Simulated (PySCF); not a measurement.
Compound: C5H7N.
SMILES: `C=CC(=N)C=C`

Torsions of this conformer, `[CH2:1]=[CH:2][C:3](=[NH:4])[CH:5]=[CH2:6]`: C1–C2–C3–N4 -24°, C2–C3–C5–C6 177°.

The closed-shell ground state was solved at several levels (PySCF, density fitting, gas phase, non-relativistic). The structure is a single PBE0-D3(BJ)/def2-SVP conformer in the gas phase; no vibrational or solvent corrections.

```tsv
level	basis functions	total energy (Eh)	HOMO (eV)	LUMO (eV)	gap (eV)	dipole (D)
PBE0/pcSseg-1	137	-249.0960	-7.32	-1.84	5.48	2.03
B3LYP/pcJ-1	232	-249.4496	-7.06	-2.01	5.05	2.06
mPW1PW91/pcSseg-2	314	-249.4587	-7.35	-1.95	5.40	2.07
```

Q: Estimate the row for B3LYP/def2-SVPD, a basis of 176 functions; the other rows only guide the guess.

A: Total energy -249.2679 Eh, HOMO -7.13 eV, LUMO -2.14 eV, gap 4.99 eV, dipole 2.07 D.

Q: Over all these levels, which gives the widest orbital gap and which the narrowest?

A: PBE0/pcSseg-1 (global hybrid, 25 % exact exchange) has the widest, 5.48 eV, and B3LYP/def2-SVPD (global hybrid, 20 % exact exchange) the narrowest, 4.99 eV. Functional and basis both differ between the two, so the spread mixes both effects.

Q: How far do the dipole and the HOMO energy spread over the levels?

A: The dipole runs from 2.03 to 2.07 D (mean 2.06 D) and the HOMO from -7.35 to -7.06 eV.

Wall time of the runs with 13 atoms in the input: PBE0/pcSseg-1 NMR shielding, 12 s; B3LYP/pcJ-1 indirect spin-spin coupling, 30 s; mPW1PW91/pcSseg-2 NMR shielding, 44 s; TDDFT B3LYP/def2-SVPD, 2.4 min. They ran on one thread of Intel Xeon Platinum 8375C. This isn't a like-for-like benchmark. The hosts were shared with other jobs, which can slow a run.
